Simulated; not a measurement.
Results of r²SCAN (PAW) for 1T (CdI2-type) SnS2.

Settings: plane-wave cutoff 600 eV, 12×12×6 k mesh (along the axes of the cell as run), finite displacements, scalar-relativistic PAW data made under PBE.

Computed at the level's own relaxed cell.

Harmonic phonon frequencies (cm⁻¹; i marks an imaginary mode; at Γ without the LO shift):

| q point | frequencies |
|---|---|
| Γ | 0 0 0 203 203 206 206 313 345 |
| M | 75 99 172 185 246 256 287 306 312 |
| A | 18 18 29 199 199 210 210 311 359 |

No imaginary mode appears at these points.

Note: the cell comes from a level without a dispersion term, which matters for the spacing of layers, chains or molecules; the cell has widely spaced layers and the level no dispersion term, so their spacing and the moduli can rest on weak binding.
